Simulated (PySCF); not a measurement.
Lewis adducts of In(F)3. All species are isolated molecules in the gas phase. One relaxed conformer stands for each flexible species; it need not be the lowest. Strings in code marks are SMILES. In the def2 sets, heavy atoms carry core potentials. All members: neutral, multiplicity 1. Level: PBE0-D4/def2-TZVP // PBE0-D4/def2-SVP (PySCF), beside PBE-D3(BJ)/def2-TZVP // PBE0-D4/def2-SVP (PySCF) at the same geometries.  Orbital energies are measured against the vacuum level.

```tsv
species	HOMO, PBE (eV)	HOMO, PBE0-D4 (eV)
`[F][In]([F])[F]`	-9.19	-11.15
[In(F)3(H2O)]	-8.56	-10.55
[In(F)3(CH3OH)]	-8.28	-10.05
`CC#N`	-8.07	-9.43
[In(F)3(N(CH3)3)]	-7.45	withheld
`N`	-6.07	-7.70
`CN(C)C`	-4.74	-6.08
```

Fit y = a + b·x, y being the HOMO at the first level, to the 6 complete rows by least squares, with x = the PBE value in eV. Give a, b and the rms residual, and predict the withheld value.

Means of the 6 rows: x̄ = -7.485, ȳ = -9.16 eV. Σ(x − x̄)² = 14.574 and Σ(x − x̄)(y − ȳ) = 16.273, so b = 1.117 and a = ȳ − b·x̄ = -0.799 eV. The rms residual is 0.185 eV. At x = -7.45 the line gives -9.12 eV. The run for [In(F)3(N(CH3)3)] gave -8.90 eV, so the line is off by 0.22 eV, within twice the rms residual.

Codes: PySCF.
